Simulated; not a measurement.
Appearance energy of a fragment ion: C2F3N → [CF3]+ + CN + e⁻

Species: C2F3N (trifluoromethylisocyanide) `[C-]#[N+]C(F)(F)F`, singlet; [CF3]+ `F[C+](F)F`, singlet; CN, doublet. 

Shapes, held fixed at every level: PBE0-D4/def2-TZVP. Programs: an electronic-structure code. Electronic energies: no zero-point or thermal term.

```csv
level,kind,ΔE (eV),core time (sum over the molecules)
HF/def2-TZVPP,Hartree–Fock,+12.23,–
SPW92/def2-TZVPP,LDA,+13.76,5.1 s
r2SCAN-D4/def2-TZVPP,meta-GGA,+13.20,20 s
B3LYP-D4/def2-TZVPP,global hybrid,+13.46,13 s
BHLYP-D4/def2-TZVPP,global hybrid,+13.66,12 s
PBE0-D4/def2-TZVPP,global hybrid,+13.44,9.8 s
B2PLYP/def2-TZVPP,double hybrid,+13.22,19 s
```

B2PLYP/def2-TZVPP gives ΔE = +13.22 eV; the levels span +12.23 to +13.76. The median of the levels is +13.44. No measured value is set beside it here. Spin contamination: CN (⟨S²⟩ up to 1.11). Open shells run unrestricted unless RO is named. The onset seen in experiment also holds zero-point changes and kinetic shifts. Core time is wall time times threads, on shared x86 and Arm servers, and rough.

Time and hardware: 24 timed runs behind this (inputs of 2 to 6 atoms) took 0.6 to 62 s of wall time each (median 1.8 s), on 2 to 4 threads of Arm Neoverse V1 (where recorded). Some hosts were shared, so the times are rough. The program was a development build.
